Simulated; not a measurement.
A nudged elastic band was laid between two geometries of C$_{3}$H$_{9}$NO$_{2}$ (15 atoms, charge 0, multiplicity 1).

Level of theory: RKS PBE0-D4/def2-SVP.

```
movable images  : 9
climbing image  : yes
spring          : 5.0 eV/Å²
optimiser       : quadratic models (default)
start path      : IDPP
force threshold : 0.05 eV/Å
iteration limit : 49
end points      : relaxed
```

First end point:

```xyz
15
Properties=species:S:1:pos:R:3
C 0.082 -2.341 0.045
C 0.655 -0.945 0.047
O -0.395 -0.026 -0.132
C -0.001 1.308 -0.097
N -1.180 2.056 -0.405
O 0.493 1.703 1.135
H -0.435 -2.549 -0.904
H 0.880 -3.087 0.177
H -0.645 -2.460 0.862
H 1.402 -0.830 -0.766
H 1.181 -0.736 0.995
H 0.853 1.452 -0.797
H -1.685 1.622 -1.174
H -0.944 3.010 -0.663
H -0.285 1.773 1.707
```

Last end point:

```xyz
15
Properties=species:S:1:pos:R:3
C 0.095 -2.327 0.005
C 0.682 -0.938 0.007
O -0.344 -0.014 -0.270
C 0.038 1.318 -0.203
N -1.038 2.057 -0.773
O 0.386 1.683 1.108
H -0.365 -2.552 -0.968
H 0.874 -3.077 0.204
H -0.682 -2.420 0.778
H 1.480 -0.851 -0.758
H 1.146 -0.706 0.983
H 0.967 1.499 -0.778
H -1.928 1.716 -0.413
H -0.943 3.045 -0.554
H -0.390 1.517 1.660
```

(1) Which bonds break or form, and what moves?

(2) Give the energies along the band, and the barrier.

(3) What is the geometry of the highest image?

(4) What are the harmonic wavenumbers there?

The band took 5 iterations and roughly 4 core-minutes.

## Answers

(1) No bond is made or broken. The height of N5 over the plane of its neighbours goes from -0.36 to 0.37 Å.

(2) It converged. The highest image is number 5 of 0 to 10, 0.168 eV above the first end and 0.106 eV above the last; the last end lies 0.063 eV above the first. A vibrational analysis at the climbing image gives one clearly imaginary mode, 586i cm⁻¹: a first-order saddle point.

```tsv
image	path coordinate (Å)	energy (eV)	height of N5 over the plane of its neighbours (Å)
0	0.00	0.000	-0.36
1	0.14	0.002	-0.36
2	0.28	0.012	-0.34
3	0.41	0.058	-0.24
4	0.55	0.133	-0.11
5	0.69	0.168	0.03
6	0.82	0.142	0.16
7	0.94	0.095	0.28
8	1.07	0.071	0.35
9	1.20	0.064	0.36
10	1.32	0.063	0.37
```

(3) 
```xyz
15
Properties=species:S:1:pos:R:3
C 0.076 -2.329 0.022
C 0.678 -0.946 0.026
O -0.344 -0.011 -0.223
C 0.057 1.319 -0.142
N -1.046 2.062 -0.603
O 0.458 1.676 1.151
H -0.401 -2.545 -0.945
H 0.851 -3.088 0.205
H -0.690 -2.419 0.807
H 1.465 -0.861 -0.751
H 1.159 -0.726 0.996
H 0.980 1.474 -0.743
H -1.900 1.578 -0.826
H -1.012 3.067 -0.621
H -0.353 1.697 1.677
```

(4) 586i, 63, 115, 199, 223, 268, 365, 429, 474, 606, 640, 819, 880, 997, 1035, 1119, 1175, 1183, 1209, 1238, 1294, 1308, 1366, 1394, 1447, 1452, 1456, 1478, 1514, 1567, 2980, 3004, 3064, 3075, 3164, 3167, 3680, 3825, 3826 cm⁻¹.

The run took 110 s on 2 threads of Intel(R) Xeon(R) 6975P-C (Granite Rapids), with other jobs on the host, peak memory 0.34 GiB.
